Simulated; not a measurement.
A nudged elastic band was laid between two geometries of AlBH5Si (8 atoms, charge -1, multiplicity 1).

Method: RKS PBE-D4/6-31G*.

| Property | Result |
| --- | --- |
| movable images | 5 |
| climbing image | yes |
| spring | 5.0 eV/Å² |
| optimiser | quadratic models (default) |
| start path | through a guess of the saddle point |
| force threshold | 0.03 eV/Å |
| iteration limit | 60 |
| end points | relaxed |

Image 0:

```xyz
8
Properties=species:S:1:pos:R:3
B -1.044 1.173 -1.115
Si 0.225 0.680 0.240
Al 0.792 -1.516 0.852
H -1.634 0.310 -1.734
H -1.301 2.330 -1.397
H 0.952 1.785 0.999
H 0.126 -2.833 0.153
H 1.883 -1.928 2.002
```

Image 6:

```xyz
8
Properties=species:S:1:pos:R:3
B -0.764 1.379 -0.946
Si -0.828 0.169 0.610
Al 0.665 -1.710 0.781
H -0.330 1.088 -2.042
H -1.342 2.446 -0.835
H 0.260 1.377 -0.060
H 0.078 -3.148 1.328
H 2.262 -1.600 1.164
```

(1) Which bonds break or form, and what moves?

(2) What energy profile does the band end with?

(3) What is the geometry of the highest image?

(4) What are the harmonic wavenumbers there?

Results:

(1) No bond is made or broken.

(2) It converged. The highest image is number 4 of 0 to 6, 85.7 kJ/mol above the first end and 33.5 kJ/mol above the last; the last end lies 52.2 kJ/mol above the first. A vibrational analysis at the climbing image gives one clearly imaginary mode, 703i cm⁻¹: a first-order saddle point. Limits of this set-up: an anion without diffuse functions, the dipole of an ion depends on the origin.

| image | path coordinate (Å) | energy (kJ/mol) |
| --- | --- | --- |
| 0 | 0.00 | 0.0 |
| 1 | 0.65 | 3.7 |
| 2 | 1.30 | 17.6 |
| 3 | 1.95 | 53.6 |
| 4 | 2.61 | 85.7 |
| 5 | 3.13 | 58.9 |
| 6 | 3.66 | 52.2 |

(3) 
```xyz
8
Properties=species:S:1:pos:R:3:forces:R:3
B -0.916 1.256 -1.001 0.00 0.00 0.01
Si -0.546 0.463 0.768 0.00 -0.01 -0.01
Al 0.676 -1.610 0.793 0.01 0.01 0.00
H -0.811 0.740 -2.099 0.00 0.00 0.00
H -1.196 2.444 -1.011 -0.01 0.00 0.00
H 0.539 1.512 0.268 0.00 0.00 0.00
H -0.020 -3.075 1.097 0.00 0.00 0.00
H 2.273 -1.730 1.186 0.00 -0.01 0.00
```

(4) 703i, 70, 161, 314, 367, 459, 486, 632, 658, 717, 774, 877, 1148, 1674, 1682, 1779, 2442, 2508 cm⁻¹.

Run time: 92 s on 1 thread of Intel(R) Xeon(R) Platinum 8488C (Sapphire Rapids), with other jobs on the host, peak memory 0.13 GiB.
